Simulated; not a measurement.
**Nudged elastic band run: BH7Si**

Input:

```yaml
crystal:
  periodic: [false, false, false]
  atoms:
    - { symbol: B, position_ang: [-0.092504, -0.051223, 0.307914] }
    - { symbol: H, position_ang: [0.553359, 0.765239, 0.92144] }
    - { symbol: H, position_ang: [0.613027, -0.681845, -0.474132] }
    - { symbol: H, position_ang: [-1.157753, 0.236339, -0.184483] }
    - { symbol: Si, position_ang: [0.18784, -2.209505, 0.828227] }
    - { symbol: H, position_ang: [-0.383698, -2.871123, -0.36808] }
    - { symbol: H, position_ang: [1.660742, -2.311662, 0.95504] }
    - { symbol: H, position_ang: [-0.416496, -2.86024, 2.03546] }
    - { symbol: H, position_ang: [-0.488817, -0.805779, 1.308414] }
basis:
  gaussian: { orbitals: def2-SVP }
hamiltonian:
  xc: b3lyp
neb:
  order_check: false
  images: 9
  f_tol: 0.05
  max_iterations: 60
  final_atoms:
    - { symbol: B, position_ang: [-0.1110739, -0.35757862, 0.18192571] }
    - { symbol: H, position_ang: [0.15573066, 0.66691601, 1.00889765] }
    - { symbol: H, position_ang: [0.70641358, -0.06716882, -0.65679447] }
    - { symbol: H, position_ang: [-1.28448009, -0.11405268, 0.04130594] }
    - { symbol: Si, position_ang: [0.13562123, -2.30422836, 0.75271292] }
    - { symbol: H, position_ang: [-0.2895453, -3.13096918, -0.41577194] }
    - { symbol: H, position_ang: [1.55220873, -2.65446352, 1.07951694] }
    - { symbol: H, position_ang: [-0.70284441, -2.69587732, 1.9275618] }
    - { symbol: H, position_ang: [0.31366951, -0.13237651, 1.41044542] }
  initial_path:
    images:
      - { positions_ang: [[-0.092504, -0.051223, 0.307914], [0.553359, 0.765239, 0.92144], [0.613027, -0.681845, -0.474132], [-1.157753, 0.236339, -0.184483], [0.18784, -2.209505, 0.828227], [-0.383698, -2.871123, -0.36808], [1.660742, -2.311662, 0.95504], [-0.416496, -2.86024, 2.03546], [-0.488817, -0.805779, 1.308414]] }
      - { positions_ang: [[-0.08674224, -0.04359112, 0.24294131], [0.43502883, 0.61443907, 1.04168184], [0.68158242, -0.54073909, -0.50520688], [-1.14676728, 0.17535294, -0.26640289], [0.17786359, -2.19327467, 0.80714131], [-0.43249138, -2.90130287, -0.32274281], [1.63748352, -2.35328251, 0.90450582], [-0.40752696, -2.73179042, 2.04596306], [-0.38273049, -0.81561034, 1.38191925]] }
      - { positions_ang: [[-0.08098049, -0.03595924, 0.17796861], [0.31669866, 0.46363914, 1.16192368], [0.75013784, -0.39963318, -0.53628176], [-1.13578156, 0.11436689, -0.34832277], [0.16788717, -2.17704433, 0.78605562], [-0.48128476, -2.93148274, -0.27740563], [1.61422503, -2.39490301, 0.85397163], [-0.39855791, -2.60334083, 2.05646612], [-0.27664399, -0.82544169, 1.45542449]] }
      - { positions_ang: [[-0.07521873, -0.02832735, 0.11299592], [0.1983685, 0.31283921, 1.28216551], [0.81869325, -0.25852727, -0.56735664], [-1.12479585, 0.05338083, -0.43024266], [0.15791076, -2.160814, 0.76496994], [-0.53007814, -2.96166262, -0.23206844], [1.59096655, -2.43652352, 0.80343745], [-0.38958887, -2.47489125, 2.06696918], [-0.17055748, -0.83527303, 1.52892974]] }
      - { positions_ang: [[-0.06945697, -0.02069547, 0.04802322], [0.08003833, 0.16203928, 1.40240735], [0.88724867, -0.11742136, -0.59843151], [-1.11381013, -0.00760522, -0.51216254], [0.14793435, -2.14458367, 0.74388425], [-0.57887152, -2.99184249, -0.18673125], [1.56770807, -2.47814403, 0.75290327], [-0.38061983, -2.34644166, 2.07747223], [-0.06447097, -0.84510438, 1.60243498]] }
      - { positions_ang: [[-0.06369522, -0.01306359, -0.01694947], [-0.03829184, 0.01123935, 1.52264919], [0.95580409, 0.02368455, -0.62950639], [-1.10282441, -0.06859128, -0.59408243], [0.13795794, -2.12835334, 0.72279856], [-0.62766489, -3.02202236, -0.14139407], [1.54444959, -2.51976453, 0.70236908], [-0.37165078, -2.21799208, 2.08797529], [0.04161554, -0.85493572, 1.67594023]] }
      - { positions_ang: [[-0.07317095, -0.0819666, 0.02282557], [0.00051266, 0.14237468, 1.41989888], [0.90592599, 0.00551388, -0.63496401], [-1.13915555, -0.07768356, -0.46700475], [0.13749059, -2.16352834, 0.72878143], [-0.56004098, -3.04381173, -0.19626964], [1.54600142, -2.54670433, 0.77779865], [-0.43788951, -2.31356913, 2.0558926], [0.09602633, -0.71042388, 1.62284127]] }
      - { positions_ang: [[-0.08264669, -0.1508696, 0.0626006], [0.03931716, 0.27351001, 1.31714857], [0.85604789, -0.0126568, -0.64042162], [-1.17548668, -0.08677584, -0.33992708], [0.13702325, -2.19870334, 0.73476431], [-0.49241706, -3.06560109, -0.25114521], [1.54755324, -2.57364413, 0.85322823], [-0.50412824, -2.40914618, 2.0238099], [0.15043712, -0.56591204, 1.56974231]] }
      - { positions_ang: [[-0.09212243, -0.21977261, 0.10237564], [0.07812166, 0.40464534, 1.21439827], [0.80616979, -0.03082747, -0.64587924], [-1.21181782, -0.09586812, -0.2128494], [0.13655591, -2.23387835, 0.74074718], [-0.42479314, -3.08739045, -0.30602079], [1.54910507, -2.60058393, 0.9286578], [-0.57036696, -2.50472322, 1.9917272], [0.20484792, -0.42140019, 1.51664334]] }
      - { positions_ang: [[-0.10159816, -0.28867561, 0.14215068], [0.11692616, 0.53578068, 1.11164796], [0.75629168, -0.04899814, -0.65133685], [-1.24814896, -0.1049604, -0.08577173], [0.13608857, -2.26905335, 0.74673005], [-0.35716922, -3.10917982, -0.36089636], [1.5506569, -2.62752373, 1.00408737], [-0.63660569, -2.60030027, 1.9596445], [0.25925871, -0.27688835, 1.46354438]] }
      - { positions_ang: [[-0.1110739, -0.35757862, 0.18192571], [0.15573066, 0.66691601, 1.00889765], [0.70641358, -0.06716882, -0.65679447], [-1.28448009, -0.11405268, 0.04130594], [0.13562123, -2.30422836, 0.75271292], [-0.2895453, -3.13096918, -0.41577194], [1.55220873, -2.65446352, 1.07951694], [-0.70284441, -2.69587732, 1.9275618], [0.31366951, -0.13237651, 1.41044542]] }
```

Launched with:

```bash
$ dft run input.yaml --threads 1 --pin off --max-ram 2048MiB --backend cpu --events-out ev --progress --plain --runs-dir out
```

Output, in part (warnings, iteration lines, the closing report on the highest movable image, with atoms numbered from 0):

```
NEB end point (image 0): max|allowed force component| = 2.057e-2 eV/Å (the criterion of neb.relax_end_points is 1.000e-2)
NEB end point (image 10): max|allowed force component| = 5.411e-3 eV/Å (the criterion of neb.relax_end_points is 1.000e-2)
NEB iter   1: max|band force component| = 3.383e0 eV/Å  barrier→ = 3.6559 eV  barrier← = 3.2571 eV  Δτ_max = 0.2000 Å  (236 SCF iters)
NEB iter   2: max|band force component| = 2.658e0 eV/Å  barrier→ = 2.2022 eV  barrier← = 1.8034 eV  Δτ_max = 0.1990 Å  (208 SCF iters)
NEB iter   3: max|band force component| = 2.752e0 eV/Å  barrier→ = 1.4562 eV  barrier← = 1.0573 eV  Δτ_max = 0.2000 Å  (203 SCF iters)
NEB iter   4: max|band force component| = 3.296e0 eV/Å  barrier→ = 0.9696 eV  barrier← = 0.5708 eV  Δτ_max = 0.1000 Å  (196 SCF iters)
NEB iter   5: max|band force component| = 1.404e0 eV/Å  barrier→ = 0.6309 eV  barrier← = 0.2321 eV  Δτ_max = 0.2000 Å  (188 SCF iters)
NEB iter   6: max|band force component| = 5.001e-1 eV/Å  barrier→ = 0.4604 eV  barrier← = 0.0616 eV  Δτ_max = 0.1970 Å  (195 SCF iters)
NEB iter   7: max|band force component| = 5.278e-1 eV/Å  barrier→ = 0.4699 eV  barrier← = 0.0711 eV  Δτ_max = 0.0982 Å  (195 SCF iters)
NEB iter   8: max|band force component| = 4.779e-1 eV/Å  barrier→ = 0.4540 eV  barrier← = 0.0552 eV  CI = image 8  Δτ_max = 0.0982 Å  (184 SCF iters)
NEB iter   9: max|band force component| = 2.798e-1 eV/Å  barrier→ = 0.4255 eV  barrier← = 0.0267 eV  CI = image 8  Δτ_max = 0.0992 Å  (185 SCF iters)
NEB iter  10: max|band force component| = 2.180e-1 eV/Å  barrier→ = 0.4168 eV  barrier← = 0.0180 eV  CI = image 8  Δτ_max = 0.0832 Å  (184 SCF iters)
NEB iter  11: max|band force component| = 2.399e-1 eV/Å  barrier→ = 0.4134 eV  barrier← = 0.0146 eV  CI = image 8  Δτ_max = 0.0175 Å  (186 SCF iters)
NEB iter  12: max|band force component| = 5.468e-2 eV/Å  barrier→ = 0.4120 eV  barrier← = 0.0132 eV  CI = image 8  Δτ_max = 0.0308 Å  (177 SCF iters)
NEB iter  13: max|band force component| = 3.725e-2 eV/Å  barrier→ = 0.4113 eV  barrier← = 0.0125 eV  CI = image 8  Δτ_max = 0.0000 Å  (371 SCF iters)
Total energy: -8664.05238661 eV, -318.3980525021 hartree
Atom 0 at    -0.104470    -0.293792     0.199298 Å, force    -0.005194     0.006385    -0.005216 eV/Å
Atom 1 at     0.146752     0.665601     1.022724 Å, force     0.005527    -0.001417    -0.007251 eV/Å
Atom 2 at     0.731696    -0.107514    -0.647712 Å, force    -0.000124     0.001993     0.001188 eV/Å
Atom 3 at    -1.292230    -0.163548     0.045353 Å, force    -0.002121     0.000176     0.008219 eV/Å
Atom 4 at     0.138479    -2.264477     0.758168 Å, force     0.001242    -0.009502     0.002687 eV/Å
Atom 5 at    -0.306411    -3.041972    -0.434156 Å, force     0.005448     0.002257     0.002296 eV/Å
Atom 6 at     1.555760    -2.625085     1.061518 Å, force    -0.004279    -0.001121     0.002595 eV/Å
Atom 7 at    -0.699703    -2.668222     1.927130 Å, force     0.000193    -0.000119    -0.005953 eV/Å
Atom 8 at     0.305828    -0.290792     1.397477 Å, force    -0.000692     0.001349     0.001436 eV/Å
Dipole moment:     0.077631     0.107121     0.237683 e Å
```

It converged. A vibrational analysis at the climbing image gives one clearly imaginary mode, 595i cm⁻¹: a first-order saddle point. The orbitals stay closed-shell, which can raise the energy where a bond breaks towards radicals; this wasn't checked here.

Final band (atoms are numbered from 1 in the order of the input):

```tsv
image	path coordinate (Å)	energy (eV)	Si5–H9 (Å)
0	0.00	0.00	1.63
1	0.25	0.00	1.62
2	0.51	0.02	1.62
3	0.76	0.03	1.61
4	1.01	0.05	1.60
5	1.27	0.06	1.62
6	1.52	0.13	1.68
7	1.78	0.32	1.86
8	2.03	0.41	2.08
9	2.14	0.40	2.18
10	2.25	0.40	2.28
```

Run time: 2.8 min on 1 thread of Intel(R) Xeon(R) CPU @ 2.60GHz (Ice Lake), with other jobs on the host, peak memory 0.14 GiB.
